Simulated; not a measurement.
Zinc-blende ZnTe, treated with RPBE (PAW).

Input file:

Input:
```yaml
crystal:
  lattice:
    - [0.0, 3.1324862571, 3.1324862571]
    - [3.1324862571, 0.0, 3.1324862571]
    - [3.1324862571, 3.1324862571, 0.0]
  atoms:
    - { symbol: Zn, position: [0.0, 0.0, 0.0] }
    - { symbol: Te, position: [0.25, 0.25, 0.25] }
basis:
  ecutwfc: 520
  ecutrho_ratio: 4
  xc_grid: 2
kpoints:
  mp_grid: { grid: [10, 10, 10] }
hamiltonian:
  xc: rpbe
  dispersion: none
  pseudopotentials: { kind: paw }
scf:
  occupations: { method: fermi_dirac, width: 0.01 }
  convergence: { dr2_threshold: 0.0000000002 }
output:
  forces: true
  stress: true
  eigenvalues: true
```

Output (set-up and result lines):

```
Crystal: 2 atoms, lattice volume = 61.475 Å³
Basis set: ecut = 520 eV, 1639 PW (Γ), exchange–correlation on 72×72×72 points (8 copies of the dense FFT grid, shifted against one another)
Bands: 18, of which v1, the nominal top of the filled ones, is band 14 counted from 1 (13 counted from 0)
Symmetry: 24 space group operations
Space group: F-43m (ITA 216), of the structure as read, at distance tolerance 3.9e-5 Å
k-points: 47 of 1000 (time reversal used)
Functional: x = rpbe, c = pbe(β = 0.06672455060314922)
SCF iter   1: F=—  HF=-10314.288142 eV  |F-HF|=—  |Δ(HF+E_count)|=         —  Δρ=2.91e-3  dr2=2.25e-3
SCF iter   2: F=—  HF=-10314.287637 eV  |F-HF|=—  |Δ(HF+E_count)|=   5.05e-4  Δρ=7.61e-4  dr2=3.07e-4
  ...
SCF iter   7: F=—  HF=-10314.287540 eV  |F-HF|=—  |Δ(HF+E_count)|=   5.20e-8  Δρ=4.12e-6  dr2=1.10e-8
SCF iter   8: F=-10314.287540 eV  HF=-10314.287540 eV  |F-HF|=1.11e-10  |Δ(HF+E_count)|=  8.99e-10  Δρ=5.23e-7  dr2=1.46e-10
SCF 1 converged in 8 iterations: F = -10314.287540 eV  dr2 = 1.46e-10
SCF converged after 8 iterations
Free energy (F): -10314.287540 eV
Internal energy: -10314.287540 eV  (E = F + TS)
E sigma→0 (E₀):  -10314.287540 eV
Fermi energy:    6.597454 eV
--- Forces (eV/Å), atoms counted from 1 ---
  atom   1  Zn     0.00000000    -0.00000000    -0.00000000
  atom   2  Te    -0.00000000     0.00000000    -0.00000000
--- Stress (GPa, compression-positive) ---
       -0.002295       0.000000      -0.000000
        0.000000      -0.002295       0.000000
       -0.000000       0.000000      -0.002295
  P = ⅓ Tr σ = -0.0023 GPa (-0.023 kbar)
```

The PAW data were made under PBE.

Cost on a shared machine: about 6 core-seconds (a rough figure).
